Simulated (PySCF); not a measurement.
## cyanoketene: adiabatic energies of losing or gaining an electron at several levels

Structure: `N#CC=C=O` (C3HNO).

All levels share the PBE0-D3(BJ)/def2-SVP structures and the PBE0-D3(BJ)/def2-SVP thermal terms; only the single-point energies (PySCF) change. Values are adiabatic energies of losing or gaining an electron (0 K, eV).

```jsonl
{"level": "OPBE/ma-def2-TZVP", "ionisation energy to the radical cation": "9.89", "time": "61 s"}
{"level": "TPSS-D3(BJ)/pcseg-1 (grid 3)", "ionisation energy to the radical cation": "9.90", "time": "35 s"}
{"level": "ωB97X-D3(BJ)/def2-TZVP", "ionisation energy to the radical cation": "10.09", "time": "42 s"}
{"level": "ωB97X-D3(BJ)/ma-def2-TZVP", "ionisation energy to the radical cation": "10.10", "time": "–"}
```

Times are wall times for all single points of a level on 1 thread of Arm Neoverse V1, a shared host; the dash marks the run that also made the structures. OPBE, TPSS ran on a slower path of this set-up, which computes the density-fitting integrals anew in every SCF cycle while the other levels store them. So the times needn't show the usual order of cost, and those levels read slower than they are.

The spread: 0.22 eV, from 9.89 to 10.10.

Differences come from unrounded values, so a last digit can differ from that of the printed terms.
